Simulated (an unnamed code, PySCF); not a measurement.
This PySCF input computes a SVWN5/def2-TZVPD energy:

```python
from pyscf import gto, scf, dft

mol = gto.M(
    atom='''
    C     0.04738605   -0.73399474   -0.76077700
    S    -0.05175946   -0.05642156    0.82248580
    C    -0.02223317    0.71256593   -0.86933753
    H     0.77601324   -1.44171845   -1.12765131
    H     0.86305124    1.29896650   -1.09971049
    H    -0.96183053    1.17406972   -1.15172393
    ''',
    basis='def2-tzvpd',
    charge=0,
    spin=1,
    verbose=4,
)

mf = dft.UKS(mol, xc='svwn').density_fit(auxbasis='def2-universal-jkfit')
mf.grids.level = 3
mf.conv_tol = 1e-9
mf.max_cycle = 100
mf.max_memory = 1500
mf.kernel()
if not mf.converged:
    mf = mf.newton()
    mf.kernel(mf.make_rdm1())
for _ in range(2):
    mo, _, stable, _ = mf.stability(return_status=True)
    if stable:
        break
    mf.kernel(mf.make_rdm1(mo, mf.mo_occ))
mf.analyze()
```

Problem. Write an input for the same energy in the unnamed code and say what it gives.

Solution. 
Unnamed-code input:
```yaml
crystal:
  periodic: [false, false, false]
  atoms:
    - {symbol: C, position_ang: [0.04738605, -0.73399474, -0.76077700]}
    - {symbol: S, position_ang: [-0.05175946, -0.05642156, 0.82248580]}
    - {symbol: C, position_ang: [-0.02223317, 0.71256593, -0.86933753]}
    - {symbol: H, position_ang: [0.77601324, -1.44171845, -1.12765131]}
    - {symbol: H, position_ang: [0.86305124, 1.29896650, -1.09971049]}
    - {symbol: H, position_ang: [-0.96183053, 1.17406972, -1.15172393]}
basis:
  gaussian:
    orbitals: def2-TZVPD
hamiltonian:
  xc: {name: SVWN5}
magnetization: {spin_polarized: true, initial_magnetization: 1}
output: {forces: true}
```
It gives -474.06233 Eh, and PySCF -474.06239 Eh, a difference of 0.06 mEh, from the treatment of integrals and grids.

It need not be the lowest isomer of its formula.
